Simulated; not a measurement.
We consider wurtzite MgTe, described by r²SCAN (PAW).

Numerical settings: plane-wave cutoff 560 eV, 12×12×6 k mesh (along the axes of the cell as run), Fermi–Dirac smearing 0.01 eV, scalar-relativistic PAW data made under PBE.

The cell is scaled about its equilibrium volume (c/a stays at 1.629):

Shape and atoms are relaxed at each volume.

| V (Å³/atom) | P (GPa) | direct gap at Γ (eV) |
|---|---|---|
| 32.469 | 1.64 | 3.364 |
| 33.145 | 0.77 | 3.261 |
| 33.822 | -0.01 | 3.161 |
| 34.498 | -0.72 | 3.065 |
| 35.175 | -1.36 | 2.972 |

A straight line through the gaps at Γ against ln V gives a volume deformation potential dE_g(Γ)/d ln V of -4.9 eV: the gap at Γ widens under compression.

Spin–orbit coupling is not included; with these elements it can move the gap by several tenths of an eV or more.

The program is a code for electronic structure.
